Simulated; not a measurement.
A made-up structure of C₃H₄F (charge +1), singlet:

C1  (-0.625, 0.658, 0.391)
C2  (-0.329, -0.354, -0.217)
C3  (0.888, -0.375, -0.217)
F4  (-1.206, -1.297, -0.797)
H5  (-1.583, 0.689, 0.400)
H6  (0.101, 1.441, 0.872)
H7  (1.138, -1.168, -0.694)
H8  (1.616, 0.406, 0.263)
(Å)

It is relaxed with PBE-D4/def2-SVP and then PBE0-D4/def2-TZVP. Atoms count as bonded within 1.22 times the sum of their covalent radii (H–H: 0.88 Å). The end point is not checked to be a true minimum.

Task: Does its bonding change? (A judgement: the text doesn't fix the answer.)

Result: The calculation gives: No: no bond forms or breaks.

Where it ends: The first stage lowers the energy by 4.82 eV in 7 steps. It ends as C₃H₄F ([CH2][C]([CH2])[F]), total charge +1:
```csv
atom,x (Å),y (Å),z (Å)
C1,-0.8128,0.7685,0.4560
C2,-0.3047,-0.3278,-0.2013
C3,1.0560,-0.5069,-0.2953
F4,-1.1163,-1.2011,-0.7377
H5,-1.8859,0.9249,0.5391
H6,-0.1404,1.4937,0.9014
H7,1.4739,-1.3681,-0.8115
H8,1.7303,0.2169,0.1494
```

Labels in which every atom is bracketed show which atoms are joined, not bond orders.

For scale, one of the runs: PBE0-D4/def2-TZVP relaxation, 148 basis functions, launched by `dft run in.yaml --threads 2 --pin off --events-out ev --progress --plain --max-ram 4352MiB`. The run took about 14 s on 2 CPU threads of an Arm Neoverse V2 (shared host).
